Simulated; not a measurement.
One start relaxed at several levels (unnamed code in 6-31G* (Cartesian d); correlated levels with the program's default frozen cores; the program runs restricted): methane (intended: SMILES C), every atom displaced at random, sigma 0.10 A.

```xyz
5

C     -0.0147    -0.0239    -0.0458
H     -0.6885    -0.1548    -0.7551
H     -0.0048     1.1357     0.0996
H     -0.3345    -0.2508     0.8100
H      1.0424    -0.7063    -0.1088
```
Charge 0, spin multiplicity 1.

FCI started from a stationary point reached with frozen-core CCSD(T)/6-31G*. Bonds are judged by distance (1.2 times the sum of covalent radii, 1.32 for bridging hydrogen, 1.5 where pieces are held stiffly; atoms across a flat four-ring of two O, N, S or halogen bridges, and doubly bridged s-block atoms, are not joined).

| level | first stationary point | lowering from it (kcal/mol) | final structure | point group | C–H bonds (Å) | lowest mode (cm⁻¹) | rough cost (core-s, shared machine) |
|---|---|---|---|---|---|---|---|
| HF | minimum | 0.0 | same bonds | Td | 1.084 | 1488 | 2 |
| B3LYP (VWN5) | minimum | 0.0 | same bonds | Td | 1.094 | 1372 | 3 |
| MP2 | minimum | 0.0 | same bonds | Td | 1.090 | 1413 | 2 |
| CCSD(T) | minimum | 0.0 | same bonds | Td | 1.095 | 1395 | 6 |
| FCI | minimum | 0.0 | same bonds | Td | 1.095 | 1394 | 4000 (from a pre-relaxed start) |

FCI: Full CI is exact only within this basis and frozen core, and gives the lowest state of the symmetry of its starting determinant.
